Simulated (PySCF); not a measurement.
# One shape, several levels: C3H5N (isocyanoethane)

Wanted: a comparison of 6 runs (HF/STO-3G, HF/3-21G, B3LYP/STO-3G, B3LYP/6-31G*, PBE0/def2-SVP, CCSD/def2-SVP) of C3H5N (isocyanoethane). 

The results are computed with PySCF 2.14.0.

## (1) The structure to begin with

C3H5N: 9 atoms, total charge 0, spin state singlet. SMILES: `[C-]#[N+]CC`. The coordinates come from a PBE0-D4/def2-TZVP relaxation.

Bond lengths: C1–N2 1.165 Å, N2–C3 1.417 Å, C3–C4 1.518 Å, C3–H5 1.093 Å, C3–H6 1.093 Å, C4–H7 1.091 Å, C4–H8 1.091 Å, C4–H9 1.091 Å. Some angles: C1–N2–C3 178.6°, N2–C3–C4 111.8°, N2–C3–H5 108.0°, N2–C3–H6 108.0°, C4–C3–H5 110.8°, C4–C3–H6 110.8°, C3–C4–H7 110.8°, C3–C4–H8 110.8°, C3–C4–H9 109.7°, H5–C3–H6 107.3°.

## (2) Energy and forces at HF/STO-3G (run 1)

input.xyz reads:

```xyz
9
C3H5N
C      1.232650     0.046730    -2.266050
N      0.858980     0.253530    -1.182610
C      0.382160     0.480090     0.131970
C     -0.724640    -0.489270     0.504440
H      1.227830     0.386240     0.818170
H      0.029280     1.513070     0.189220
H     -0.368360    -1.519080     0.457970
H     -1.572560    -0.386940    -0.173920
H     -1.065320    -0.284360     1.520790
```

job.py reads:

```python
# isocyanoethane
from pyscf import gto

mol = gto.Mole()
mol.atom = 'input.xyz'
mol.charge = 0
mol.max_memory = 1860
mol.verbose = 4
mol.spin = 0
mol.basis = 'sto-3g'
mol.build()

myscf = mol.RHF()
myscf.conv_tol = 1e-10
myscf.kernel()
if not myscf.converged:
    myscf = myscf.newton().run(myscf.mo_coeff, myscf.mo_occ)

etot = myscf.e_tot
print('E = %.10f Eh' % etot)
grad = myscf.nuc_grad_method().kernel()
myscf.analyze()
```

Launch:

```console
$ OMP_NUM_THREADS=1 python job.py
```

Output:

```text
PySCF version 2.14.0

[... 79 lines left out ...]
One-electron Energy =                 -437.535221359968943
[... 5 lines left out ...]
MO #1   energy= -15.3660801278628  occ= 2
[... 3 lines left out ...]
MO #5   energy= -1.20155597633157  occ= 2
[... 3 lines left out ...]
MO #9   energy= -0.635086389874071 occ= 2
[... 3 lines left out ...]
MO #13  energy= -0.402210522063215 occ= 2
[... 3 lines left out ...]
MO #17  energy= 0.374643774300359  occ= 0
[... 3 lines left out ...]
MO #21  energy= 0.68644952728425   occ= 0
[... 3 lines left out ...]
MO #25  energy= 1.28001330752694   occ= 0
[... 37 lines left out ...]
Dipole moment(X, Y, Z, Debye): -1.10809,  0.36484,  2.76587
```

Run time: 3.6 s. Hardware: 1 thread of Intel Xeon at 2.50GHz (Skylake/Cascade Lake), shared host; peak memory 0.12 GiB.

## (3) Energy and gradient at HF/3-21G (run 2)

input.py reads:

```python
import pyscf.grad
from pyscf import gto

mol = gto.M(
    atom='''
C    1.232650   0.046730  -2.266050
N    0.858980   0.253530  -1.182610
C    0.382160   0.480090   0.131970
C   -0.724640  -0.489270   0.504440
H    1.227830   0.386240   0.818170
H    0.029280   1.513070   0.189220
H   -0.368360  -1.519080   0.457970
H   -1.572560  -0.386940  -0.173920
H   -1.065320  -0.284360   1.520790
''',
    basis='3-21g',
    max_memory=1860,
    charge=0,
    verbose=3,
    spin=0,
)

calc0 = mol.RHF()
calc0.conv_tol = 1e-10
calc0.kernel()
if not calc0.converged:
    calc0 = calc0.newton().run(calc0.mo_coeff, calc0.mo_occ)

e_final = calc0.e_tot
print('Final energy', e_final)
grad = calc0.Gradients().kernel()
dip = calc0.dip_moment()
pop, q = calc0.mulliken_pop()
```

Launch:

```console
$ OMP_NUM_THREADS=1 python input.py
```

Output:

```text
converged SCF energy = -169.980418205936
Final energy -169.98041820593568
--------------- RHF gradients ---------------
         x                y                z
0 C     0.0031795530    -0.0020586235    -0.0097767534
1 N    -0.0069708828     0.0059273595     0.0239510609
2 C    -0.0081050604    -0.0170388054    -0.0150930205
3 C     0.0117030182     0.0101609763    -0.0040880705
4 H     0.0063521273     0.0000800470     0.0036776952
5 H    -0.0012502355     0.0072300103    -0.0003112721
6 H     0.0013983172    -0.0057300490    -0.0000362040
7 H    -0.0048710722     0.0001630976    -0.0033257987
8 H    -0.0014357648     0.0012659871     0.0050023631
----------------------------------------------
Dipole moment(X, Y, Z, Debye): -1.29715,  0.43660,  3.25461
 ** Mulliken pop  **
pop of  0 C 1s            1.98942
pop of  0 C 2s            0.44586
pop of  0 C 3s            1.21994
pop of  0 C 2px           0.32544
pop of  0 C 2py           0.29511
pop of  0 C 2pz           0.63020
pop of  0 C 3px           0.28074
pop of  0 C 3py           0.28447
pop of  0 C 3pz           0.21995
pop of  1 N 1s            1.98830
pop of  1 N 2s            0.39822
pop of  1 N 3s            1.20664
pop of  1 N 2px           0.60757
pop of  1 N 2py           0.60292
pop of  1 N 2pz           0.65664
pop of  1 N 3px           0.81037
pop of  1 N 3py           0.82009
pop of  1 N 3pz           0.66038
pop of  2 C 1s            1.98834
pop of  2 C 2s            0.36051
pop of  2 C 3s            1.03712
pop of  2 C 2px           0.56463
pop of  2 C 2py           0.57596
pop of  2 C 2pz           0.45233
pop of  2 C 3px           0.44577
pop of  2 C 3py           0.48880
pop of  2 C 3pz           0.22907
pop of  3 C 1s            1.98825
pop of  3 C 2s            0.35496
pop of  3 C 3s            1.12509
pop of  3 C 2px           0.53848
pop of  3 C 2py           0.54206
pop of  3 C 2pz           0.55131
pop of  3 C 3px           0.44925
pop of  3 C 3py           0.48618
pop of  3 C 3pz           0.54814
pop of  4 H 1s            0.47137
pop of  4 H 2s            0.27466
pop of  5 H 1s            0.47137
pop of  5 H 2s            0.27467
pop of  6 H 1s            0.46644
pop of  6 H 2s            0.30769
pop of  7 H 1s            0.46643
pop of  7 H 2s            0.30770
pop of  8 H 1s            0.46822
pop of  8 H 2s            0.32294
 ** Mulliken atomic charges  **
charge of    0C =      0.30887
charge of    1N =     -0.75114
charge of    2C =     -0.14254
charge of    3C =     -0.58371
charge of    4H =      0.25396
charge of    5H =      0.25396
charge of    6H =      0.22587
charge of    7H =      0.22587
charge of    8H =      0.20884
```

It took 3.9 s on 1 thread of Intel Xeon at 2.50GHz (Skylake/Cascade Lake), shared host; peak memory 0.12 GiB.

Runs 3 to 5 aren't shown in full; the table further down has their settings and results.

## (4) The energy at CCSD/def2-SVP (run 6)

run.py reads:

```python
from pyscf import gto, cc

system = gto.M(
    atom='''
C    1.232650   0.046730  -2.266050
N    0.858980   0.253530  -1.182610
C    0.382160   0.480090   0.131970
C   -0.724640  -0.489270   0.504440
H    1.227830   0.386240   0.818170
H    0.029280   1.513070   0.189220
H   -0.368360  -1.519080   0.457970
H   -1.572560  -0.386940  -0.173920
H   -1.065320  -0.284360   1.520790
''',
    verbose=4,
    charge=0,
    max_memory=1860,
    basis='def2-svp',
)

hf = system.RHF()
hf.conv_tol = 1e-10
hf.kernel()
if not hf.converged:
    hf = hf.newton().run(hf.mo_coeff, hf.mo_occ)

mycc = cc.CCSD(hf, frozen=4)
mycc.kernel()
e_final = mycc.e_tot
print(f'total energy: {e_final:.8f} hartree')
dip = hf.dip_moment()
pop, q = hf.mulliken_pop()
```

Launch:

```console
$ OMP_NUM_THREADS=1 python run.py
```

Output:

```text
PySCF version 2.14.0

[... 67 lines left out ...]
converged SCF energy = -170.80550236277
[... 12 lines left out ...]
Init t2, MP2 energy = -171.358552474607  E_corr(MP2) -0.553050111836435
[... 13 lines left out ...]
CCSD converged
[... 1 line left out ...]
total energy: -171.39703675 hartree
Dipole moment(X, Y, Z, Debye): -1.35467,  0.46606,  3.41731
[... 91 lines left out ...]
charge of    8H =      0.04427
```

It took 16 s on 1 thread of Intel Xeon at 2.50GHz (Skylake/Cascade Lake), shared host; peak memory 0.38 GiB.

## (5) The series

```tsv
run	level	integration grid	Cartesian functions	energy (Eh)	dipole moment (D) of the reference	HOMO energy (eV)	LUMO energy (eV)	wall time
1	HF/STO-3G	–	no	-168.814543	3.00	-10.29	10.15	3.6 s
2	HF/3-21G	–	no	-169.980418	3.53	-12.36	5.80	3.9 s
3	B3LYP/STO-3G	5	no	-169.865974	3.30	-5.50	4.28	15 s
4	B3LYP/6-31G* (Cartesian functions)	5	yes	-172.032885	3.73	-7.90	1.09	43 s
5	PBE0/def2-SVP	5	no	-171.694858	3.98	-8.37	0.93	40 s
6	CCSD/def2-SVP	–	no	-171.397037	3.71	-12.58	4.35	16 s
```

## (6) What came out

| quantity | value |
| --- | --- |
| run 6: total energy | -171.39704 Eh |
| run 6: dipole moment (Hartree–Fock density) | 3.71 D |
| run 6: HOMO energy (Hartree–Fock orbitals) | -12.58 eV |
| run 6: LUMO energy (Hartree–Fock orbitals) | 4.35 eV |
| run 6: HOMO–LUMO gap (Hartree–Fock orbitals) | 16.93 eV |
| run 6: correlation energy (4 core orbitals frozen) | -591.5 mEh |
| run 6: T1 diagnostic | 0.012 |

**Reading.** Over runs 1, 2, 3, 4, 5 the dipole moment (its size) runs from 3.00 D (HF/STO-3G) to 3.98 D (PBE0/def2-SVP). The two ends differ in method and basis. Over runs 1, 2, 3, 4, 5 the HOMO–LUMO gap runs from 8.99 eV (B3LYP/6-31G*) to 20.44 eV (HF/STO-3G). Totals of different functionals can't be ranked against each other. In runs 1, 3 the basis is minimal, so the values are rough. All runs together took 2 min, the longest 43 s.
